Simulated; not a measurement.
in.yaml

```yaml
crystal:
  periodic: [false, false, false]
  atoms:
    - {symbol: In, position_ang: [0.000000, 0.000000, -0.027604]}
    - {symbol: H, position_ang: [0.000000, 1.143293, 1.572214]}
    - {symbol: H, position_ang: [0.000000, -1.143293, 1.572214]}
basis:
  gaussian: {orbitals: def2-mTZVP}
total_charge: 1
magnetization: {spin_polarized: false, initial_magnetization: 2}
correlation: {method: fic_mrcisd_q_relaxed, electrons: outside_noble_gas, active_space: {window: {electrons: 4, orbitals: 3}}}
```

```sh
$ dft run in.yaml --threads 1 --pin off --events-out ev --progress --plain --max-ram 2393MiB
```

Output:

```
509 factors; integrals over basis functions are off by at most 1.4e-4 eV
mean field evaluation 1: about -5169.6963 eV, gradient 5.0e0 eV
mean field evaluation 2: about -5169.7215 eV, gradient 5.0e0 eV
mean field evaluation 4: about -5170.0498 eV, gradient 5.0e-1 eV
mean field evaluation 8: about -5170.0598 eV, gradient 2.6e-1 eV
mean field -5170.06577056 eV, -189.9964126718 hartree, gradient 3.0e-6 eV, S^2 2.000000; 0 other end points of the search recorded, 0 dependent functions left out
reference -5170.06577056 eV, -189.9964126718 hartree; 12, 10 occupied and 30, 32 virtual orbitals, 509 factors
state -5170.06577056 eV, -189.9964126718 hartree
contracted CI cycle   1: correlation 0.00000000 eV, 0.0000000000 hartree, residual 6.68e0 eV
contracted CI cycle   2: correlation -1.35112510 eV, -0.0496529317 hartree, residual 2.15e0 eV
contracted CI cycle   3: correlation -1.46090084 eV, -0.0536871157 hartree, residual 6.95e-1 eV
contracted CI cycle   4: correlation -1.47147130 eV, -0.0540755729 hartree, residual 1.86e-1 eV
contracted CI cycle   5: correlation -1.47234926 eV, -0.0541078374 hartree, residual 5.37e-2 eV
contracted CI cycle   6: correlation -1.47241243 eV, -0.0541101589 hartree, residual 1.90e-2 eV
contracted CI cycle   7: correlation -1.47241931 eV, -0.0541104116 hartree, residual 5.43e-3 eV
contracted CI cycle   8: correlation -1.47242002 eV, -0.0541104377 hartree, residual 1.49e-3 eV
contracted CI cycle   9: correlation -1.47242008 eV, -0.0541104400 hartree, residual 5.37e-4 eV
state -5170.06577056 eV, -189.9964126718 hartree; corrected -5171.64416697 eV, -190.0544176697 hartree
Total energy: -5171.64416697 eV, -190.0544176697 hartree
```

Ran on 1 thread of Intel Xeon, shared host: 3 s wall, 0.1 GiB peak host memory.
